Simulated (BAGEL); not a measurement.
**C2N2 (bisisocyanide): a first try and a second**

Wanted: energy and forces of C2N2 (bisisocyanide), HF/6-31++G** (density fitting with svp-jkfit, spherical functions).

The calculation is run with BAGEL 1.2.2.

4 further runs of the same task are left out: 3 that didn't finish, 1 set aside as unsound or not needed.

## (1) Starting point

C2N2: 4 atoms, total charge 0, spin state singlet. As SMILES, `[C-]#[N+][N+]#[C-]`. The shape is that of a GFN2-xTB optimisation.

Bond lengths: C1–N2 1.168 Å, N2–N3 1.267 Å, N3–C4 1.168 Å. Angles: C1–N2–N3 180.0°, N2–N3–C4 180.0°.

## (2) Try one

calc.json reads:

```json
{ "bagel": [

{
  "title": "molecule",
  "basis": "6-31++gss.json",
  "df_basis": "svp-jkfit",
  "angstrom": true,
  "geometry": [
    { "atom": "C", "xyz": [      -0.609790,       1.674090,       0.264450 ] },
    { "atom": "N", "xyz": [      -0.214360,       0.588630,       0.092920 ] },
    { "atom": "N", "xyz": [       0.214160,      -0.588700,      -0.093000 ] },
    { "atom": "C", "xyz": [       0.609980,      -1.674030,      -0.264370 ] }
  ]
},

{
  "title": "force",
  "method": [
    {
      "title": "hf"
    }
  ]
}

]
```

Launch:

```bash
$ BAGEL_NUM_THREADS=1 BAGEL calc.json > calc.out
```

The log of the run:

```text
* using 1 threads per process
  ERROR: EXCEPTION RAISED:  Syntax error near line 26 of calc.json.  Probably you forgot a comma or bracket.
```

It took 0.16 s on 1 thread of Arm Neoverse V2, shared host.

## (3) Diagnosis

The program refused the input.

The telling line is `ERROR: EXCEPTION RAISED:  Syntax error near line 26 of calc.json.  Probably you forgot a comma or bracket.`. 

## (4) Second attempt

job.json reads:

```json
{ "bagel": [

{
  "title": "molecule",
  "basis": "6-31++gss.json",
  "df_basis": "svp-jkfit",
  "angstrom": true,
  "geometry": [
    { "atom": "C", "xyz": [      -0.609790,       1.674090,       0.264450 ] },
    { "atom": "N", "xyz": [      -0.214360,       0.588630,       0.092920 ] },
    { "atom": "N", "xyz": [       0.214160,      -0.588700,      -0.093000 ] },
    { "atom": "C", "xyz": [       0.609980,      -1.674030,      -0.264370 ] }
  ]
},

{
  "title": "force",
  "method": [
    { "title": "hf" }
  ]
}

]}
```

The basis set 6-31++G** is read from a file made from the Basis Set Exchange's data (not shown).

Launch:

```bash
$ BAGEL_NUM_THREADS=1 BAGEL job.json > job.out
```

The log of the run:

```text
* using 1 threads per process

  ===============================================================
  ===============================================================

  *** Geometry ***

  { "atom" : "C", "xyz" : [     -1.152336,      3.163572,      0.499738 ] },
  { "atom" : "N", "xyz" : [     -0.405082,      1.112349,      0.175593 ] },
  { "atom" : "N", "xyz" : [      0.404704,     -1.112482,     -0.175745 ] },
  { "atom" : "C", "xyz" : [      1.152695,     -3.163458,     -0.499587 ] },

  Number of auxiliary basis functions:      304

  Since a DF basis is specified, we compute 2- and 3-index integrals:
    o Being stored without compression. Storage requirement is 0.013 GB

  Number of basis functions:       72
  Number of electrons      :       26

    * METHOD: MOLECULE                             0.07

  The gradients will be computed analytically.

  *** RHF ***

  === Nuclear Repulsion ===
    82.0790123212

      * DIIS with orbital gradients will be used.

  === RHF iteration (6-31++gss.json) ===
      0       -184.39720991          0.01387238           0.01
      1       -184.45583422          0.01285938           0.01
      2       -184.48965515          0.00230328           0.01
      3       -184.49296463          0.00044729           0.01
      4       -184.49308064          0.00015714           0.01
      5       -184.49309049          0.00002201           0.01
      6       -184.49309065          0.00000321           0.01
      7       -184.49309065          0.00000054           0.01
      8       -184.49309065          0.00000006           0.01
      9       -184.49309065          0.00000001           0.01
    * SCF iteration converged.

    * Permanent dipole moment:
           (    0.000047,    -0.000015,     0.000011) a.u.

  * Nuclear energy gradient

    o Atom   0
        x         -0.0092951622
        y          0.0255016034
        z          0.0040322912
    o Atom   1
        x          0.0122043844
        y         -0.0334444530
        z         -0.0052881428
    o Atom   2
        x         -0.0122128717
        y          0.0334127438
        z          0.0052767429
    o Atom   3
        x          0.0093036495
        y         -0.0254698942
        z         -0.0040208913
  * Gradient computed with                              0.59

    * METHOD: FORCE                                0.76

  ===============================================================
```

It took 0.98 s on 1 thread of Arm Neoverse V2, shared host.

## (5) What came out

Level: HF/6-31++G** (density fitting with svp-jkfit, spherical functions).

| quantity | value |
| --- | --- |
| total energy | -184.49309 Eh |
| dipole moment | 0.00 D |
| largest force on an atom | 1.851 eV/Å |

**Reading.** The largest force is 1.85 eV/Å: the shape isn't a stationary point for this species at this level.
